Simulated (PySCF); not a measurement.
Atoms are numbered as in `[CH2:1]=[CH:2][C@@H:3]1[CH2:4][O:5]1`. Each H is labelled by its parent atom. Ha(C4) is cis to C2 on the ring; Ha(C1) is cis to C3; Hb(C4) is trans to C2 on the ring; Hb(C1) is trans to C3.

Geometry: PBE0-D3(BJ)/def2-SVP; GIAO absolute shieldings from PySCF 2.14.0 with density-fitted response routines, gas phase, non-relativistic, averaged over equivalent atoms.

At PBE0/pcSseg-1 (115 basis functions, 7.2 s wall time on 1 thread of an x86-64 server CPU, shared host):
```tsv
atoms	σ (ppm)
C2	35.7
C1	58.9
C3	132.1
C4	137.2
O5	303.3
Ha(C1)	25.50
H(C2)	25.66
Hb(C1)	25.74
H(C3)	28.43
Hb(C4)	28.54
Ha(C4)	28.92
```

Predict the values at B3LYP/pcSseg-2 on the same geometry.

Results:


| atoms | σ at B3LYP/pcSseg-2 | change |
| --- | --- | --- |
| C2 | 25.1 | -10.6 |
| C1 | 52.7 | -6.2 |
| C3 | 123.4 | -8.7 |
| C4 | 128.9 | -8.3 |
| O5 | 297.1 | -6.2 |
| Ha(C1) | 25.71 | +0.21 |
| H(C2) | 25.73 | +0.07 |
| Hb(C1) | 25.98 | +0.24 |
| H(C3) | 28.34 | -0.09 |
| Hb(C4) | 28.60 | +0.06 |
| Ha(C4) | 28.97 | +0.05 |

The largest change is at C2 (alkene CH). Cost: 264 basis functions, 23 s wall time on 1 thread of an x86-64 server CPU, shared host. The order of the carbon signals is the same at both levels.
